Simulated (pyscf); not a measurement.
O=V(OH)(Cl)–Cl + hydrogen chloride (HCl) → O=V(Cl)(Cl)–Cl + water (H₂O) (four-centre exchange; singlet surface; O–V, Cl–H broken, Cl–V, H–O formed). Optimised with ωB97X-D3(BJ)/def2-SVP in PySCF. Energies in kJ/mol from the separated reactants.

```json
[
 {"level": "ωB97X-D3(BJ)/def2-TZVP", "barrier": "[?]", "reaction energy": "-11.0"},
 {"level": "PBE/def2-TZVP", "barrier": "46.3", "reaction energy": "-7.2"},
 {"level": "r²SCAN/def2-TZVP", "barrier": "45.1", "reaction energy": "-6.3"},
 {"level": "B3LYP-D3(BJ)/def2-TZVP", "barrier": "53.3", "reaction energy": "-8.9"},
 {"level": "PBE0-D3(BJ)/def2-TZVP", "barrier": "47.7", "reaction energy": "-9.7"},
 {"level": "M06-2X/def2-TZVP", "barrier": "[?]", "reaction energy": "[?]"}
]
```

Q: Fill in the missing entries.

A: 
- ωB97X-D3(BJ)/def2-TZVP, barrier: 50.9
- M06-2X/def2-TZVP, barrier: 52.2
- M06-2X/def2-TZVP, reaction energy: -6.4

The functionals in the table span 8.2 kJ/mol in this barrier, from r²SCAN to B3LYP-D3(BJ). On the product side the descent ends in an adduct with a O–V contact, 30.4 kJ/mol under the separated species and 92.2 kJ/mol under the saddle at ωB97X-D3(BJ)/def2-TZVP. What is counted as broken (O–V) persists as a longer contact in the product adduct; parting that adduct is a step of its own. This is the saddle that the search found; another between the same sides may lie lower.
